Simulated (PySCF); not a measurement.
Theory: core-valence-separated Tamm–Dancoff BHandHLYP/aug-pcX-1 (pcseg-1 on H) in PySCF, non-relativistic, gas phase, PBE0-D3(BJ)/def2-SVP geometry. The energies are unshifted.

Main lines of an unknown, eV (oscillator strength): C K: 282.6 (0.057), 284.7 (0.064), 286.3 (0.009), 286.7 (0.028), 287.8 (0.008); F K: 685.6 (0.025), 685.7 (0.024), 685.8 (0.010), 686.4 (0.027), 687.7 (0.012). Listed: the first five lines at most of each edge with a tenth or more of its strongest line's intensity; roots within 0.03 eV on the same or equivalent atoms are summed. Only the lowest roots were sought, and the top ones are left out.

Question: Which candidate gives them?
A. `F/C=C(\F)CF`
B. `F/C=C(/F)CF`
C. `C=C(F)C(F)F`
D. `F/C=C/C(F)F`

Answer: C. 

- `C=C(F)C(F)F`: C K: 282.6 (0.057), 284.7 (0.064), 286.3 (0.009), 286.7 (0.028), 287.8 (0.008); F K: 685.6 (0.025), 685.7 (0.024), 685.8 (0.010), 686.4 (0.027), 687.7 (0.012). First C line listed at 282.6 eV, hole on the terminal =CH2 carbon (1s→π*); first F line listed at 685.6 eV, hole on the fluorine of a CF2 group.
- `F/C=C/C(F)F`: C K: 283.0 (0.053), 284.6 (0.073), 286.2 (0.022), 288.0 (0.047), 289.2 (0.015); F K: 685.7 (0.024), 685.8 (0.011), 686.3 (0.023), 686.6 (0.021), 687.1 (0.006). First C line listed at 283.0 eV, hole on the alkene CH carbon (1s→π*); first F line listed at 685.7 eV, hole on the fluorine of a CF2 group.
- `F/C=C(/F)CF`: C K: 284.8 (0.062), 284.9 (0.067), 286.6 (0.039), 287.5 (0.038), 287.7 (0.052); F K: 684.6 (0.028), 686.0 (0.018), 686.2 (0.013), 686.2 (0.023), 686.3 (0.018). First C line listed at 284.8 eV, hole on the vinylic C–F carbon (1s→π*); first F line listed at 684.6 eV, hole on the alkyl fluorine.
- `F/C=C(\F)CF`: C K: 285.1 (0.065), 285.3 (0.071), 287.0 (0.050), 287.1 (0.022), 287.2 (0.062); F K: 685.3 (0.030), 686.0 (0.024), 686.0 (0.026), 686.4 (0.011), 686.8 (0.010). First C line listed at 285.1 eV, hole on the vinylic C–F carbon (1s→π*); first F line listed at 685.3 eV, hole on the alkyl fluorine.

One conformer each; other structures than these candidates weren't tested.

Shape of the structure used: `[CH2:1]=[C:2]([F:3])[CH:4]([F:5])[F:6]`: C1–C2–C4–F5 54°.

Time and hardware: 4 timed runs behind this (inputs of 9 atoms) needed 14 to 24 s of wall time each, on one thread of Arm Neoverse N1 or Arm Neoverse V1. The hosts were shared, so the times are rough.
